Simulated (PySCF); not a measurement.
Isomers of C3H4ClF, mass 93.999 u with the commonest isotopes. Method: PBE0-D3(BJ)/def2-SVP geometry optimisation, gas phase in PySCF. One conformer each, none proved a minimum here; rigid rotors.

Problem. Order these by rotational constant B, smallest first.
A. `[CH2:1]=[C:2]([Cl:3])[CH2:4][F:5]` with C1–C2–C4–F5 0°
B. `[F:1]/[CH:2]=[CH:3]/[CH2:4][Cl:5]` with C2–C3–C4–Cl5 -114°
C. `C(/Cl)=C(/C)F`

Solution. B (1458 MHz), C (2253 MHz), A (2416 MHz).

Problem. Order these by rotational constant A, largest first.
A. `C/C(F)=C\Cl`
B. `[F:1]/[CH:2]=[CH:3]/[CH2:4][Cl:5]` with C2–C3–C4–Cl5 -114°
C. `[CH2:1]=[C:2]([Cl:3])[CH2:4][F:5]` with C1–C2–C4–F5 0°

Solution. B (16071 MHz), A (9035 MHz), C (8474 MHz).

Problem. Order these by rotational constant C, largest first.
A. `C/C(F)=C\Cl`
B. `[CH2:1]=[C:2]([Cl:3])[CH2:4][F:5]` with C1–C2–C4–F5 0°
C. `[F:1]/[CH:2]=[CH:3]/[CH2:4][Cl:5]` with C2–C3–C4–Cl5 -114°

Solution. B (1903 MHz), A (1824 MHz), C (1409 MHz).

```tsv
SMILES	point group	Ia (u·Å²)	Ib (u·Å²)	Ic (u·Å²)	κ	μa (D)	μb (D)	μc (D)
C=C(Cl)CF	Cs	59.64	209.21	265.63	-0.84	0.17	0.18	0.01
F/C=C/CCl	C1	31.45	346.66	358.73	-0.99	0.51	1.68	0.43
C/C(F)=C\Cl	Cs	55.93	224.34	277.10	-0.88	0.39	0.81	0.00
```

Timing: 3 timed runs behind this (PBE0-D3(BJ)/def2-SVP geometry optimisation; inputs of 9 atoms) needed 16 to 33 s of wall time each, on one thread of Arm Neoverse V1 (where recorded). Some hosts were shared, so the times are rough.
